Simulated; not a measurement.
One start relaxed at several levels (unnamed code in def2-TZVP; correlated levels with the program's default frozen cores; PBE unrestricted, r2SCAN unrestricted, B3LYP (VWN5) unrestricted, PBE0 unrestricted, CCSD(T) unrestricted): formaldehyde, multiplicity 1.

```xyz
4

C     -0.0092     0.0239    -0.0052
O      1.1712    -0.2158    -0.0042
H     -0.7596    -0.8003    -0.0100
H     -0.4025     0.9922     0.0195
```
Charge 0, spin multiplicity 1.

CCSD(T) started from a stationary point reached with PBE0/def2-TZVP. Bonds are judged by distance (1.2 times the sum of covalent radii, 1.32 for bridging hydrogen, 1.5 where pieces are held stiffly; atoms across a flat four-ring of two O, N, S or halogen bridges, and doubly bridged s-block atoms, are not joined).

```
level         first stationary point  lowering from it (kcal/mol)  final structure  point group  C–O bonds (Å)  C–H bonds (Å)  lowest mode (cm⁻¹)  rough cost (core-s, shared machine)
------------  ----------------------  ---------------------------  ---------------  -----------  -------------  -------------  ------------------  -----------------------------------
PBE                          minimum                          0.0       same bonds          C2v          1.208          1.119                1154                                   20
r2SCAN                       minimum                          0.0       same bonds          C2v          1.199          1.111                1195                                   20
B3LYP (VWN5)                 minimum                          0.0       same bonds          C2v          1.199          1.108                1202                                   20
PBE0                         minimum                          0.0       same bonds          C2v          1.195          1.109                1207                                   20
CCSD(T)                      minimum                          0.0       same bonds          C2v          1.209          1.106                1188       300 (from a pre-relaxed start)
```

No other multiplicity that converged ends lower.
PBE, r2SCAN, B3LYP (VWN5), PBE0: At the end point <S²> = 0.00.
CCSD(T): At the end point <S²> of the reference = 0.00.
